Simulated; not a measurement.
System: SiO, net charge 0, singlet state. SMILES: [O+]#[Si-]
Geometry: optimised at B3LYP-D3(BJ)/def2-TZVP.

Wanted: vertical triplet-singlet gap, E(triplet) - E(singlet), in eV. Conventions: six Cartesian d functions in 6-31G* and its kin unless marked 5d; UHF or UKS for open shells; no spin-orbit coupling; each state is the SCF solution reached for its charge and spin; non-relativistic. Ab initio and DFT rows: single points at B3LYP-D3(BJ) geometries. Levels can end on unlike triplets.

| species | coefficient | E at B3LYP/6-31G*, Eh | E at B3LYP/def2-TZVPD, Eh |
|---|---|---|---|
| charge 0, triplet | +1 | -364.56293 | -364.63746 |
| charge 0, singlet | -1 | -364.71989 | -364.78776 |

 1 Eh = 27.2114 eV.

**Question.** Work the quantity out at each level.

**Answer.** 
- B3LYP/6-31G*: the sum of coefficient times E is 0.15696 Eh, or 4.271 eV. Result: 4.27 eV.
- B3LYP/def2-TZVPD: the sum of coefficient times E is 0.15030 Eh, or 4.090 eV. Result: 4.09 eV.
